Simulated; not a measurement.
System: CdCl2 (R-3m, No. 166). Method: PBE0 (PAW).

The input as run:

Input:
```yaml
crystal:
  lattice:
    - [1.925, 1.111399, 5.82]
    - [-1.925, 1.111399, 5.82]
    - [0.0, -2.222799, 5.82]
  atoms:
    - { symbol: Cd, position: [0.0, 0.0, 0.0] }
    - { symbol: Cl, position: [0.25, 0.25, 0.25] }
    - { symbol: Cl, position: [0.75, 0.75, 0.75] }
basis:
  ecutwfc: 460
  ecutrho_ratio: 4
  xc_grid: 2
kpoints:
  mp_grid: { grid: [8, 8, 8] }
hamiltonian:
  xc: pbe0
  dispersion: none
  pseudopotentials: { kind: paw }
scf:
  occupations: { method: fermi_dirac, width: 0.01 }
  convergence: { dr2_threshold: 0.0000000003 }
output:
  forces: true
  stress: true
  eigenvalues: true
```

Output (set-up and result lines):

```
WARN output.stress: scf.exx.energy_threshold = 1e-6 eV is looser than the 3e-8 eV advised for a stress under a hybrid functional (1e-8 eV for each atom of the …
Crystal: 3 atoms, lattice volume = 74.709 Å³
Basis set: ecut = 460 eV, 1677 PW (Γ), FFT grids on a1−a3, a2−a3, a3, exchange–correlation on 54×54×90 points (8 copies of the dense FFT grid, shifted against one another)
Bands: 21, of which v1, the nominal top of the filled ones, is band 17 counted from 1 (16 counted from 0)
Symmetry: 12 space group operations
Space group: R-3m (ITA 166), of the structure as read, at distance tolerance 4.2e-5 Å
k-points: 65 of 512
Functional: x = pbe(κ = 0.804, μ = 0.2195149727645171), c = pbe(β = 0.06672455060314922), warm-up for x = 0.75 pbe(κ = 0.804, μ = 0.2195149727645171) + 0.25 exact, c = pbe(β = 0.06672455060314922)
SCF iter   1: F=—  HF=-10416.716998 eV  |F-HF|=—  |Δ(HF+E_count)|=         —  Δρ=1.07e-3  dr2=5.20e-4
SCF iter   2: F=-10416.716828 eV  HF=-10416.716806 eV  |F-HF|=2.26e-5  |Δ(HF+E_count)|=   1.92e-4  Δρ=2.46e-4  dr2=1.50e-5
Crystal: 3 atoms, lattice volume = 74.709 Å³
Initial density: handed on by an earlier stage of this run
Functional: x = 0.75 pbe(κ = 0.804, μ = 0.2195149727645171) + 0.25 exact, c = pbe(β = 0.06672455060314922)
  ...
Crystal: 3 atoms, lattice volume = 74.709 Å³
SCF iter   5: F=—  HF=-10421.720476 eV  |F-HF|=—  |Δ(HF+E_count)|=   5.11e-9  Δρ=7.53e-7  dr2=8.92e-10
SCF iter   6: F=-10421.720476 eV  HF=-10421.720476 eV  |F-HF|=2.91e-11  |Δ(HF+E_count)|=  2.76e-10  Δρ=3.03e-7  dr2=6.89e-11
SCF 3 converged in 6 iterations: F = -10421.720476 eV  dr2 = 6.89e-11
Free energy (F): -10421.720476 eV
Internal energy: -10421.720476 eV  (E = F + TS)
E sigma→0 (E₀):  -10421.720476 eV
Fermi energy:    5.348780 eV
--- Stress (GPa, compression-positive) ---
        0.224753       0.000000       0.000000
        0.000000       0.224753       0.000000
        0.000000       0.000000       0.018686
  P = ⅓ Tr σ = 0.1561 GPa (1.561 kbar)
```

The PAW data were made under PBE.

Note: cell and atoms aren't relaxed at this level.

Computing time: roughly 9 core-minutes.
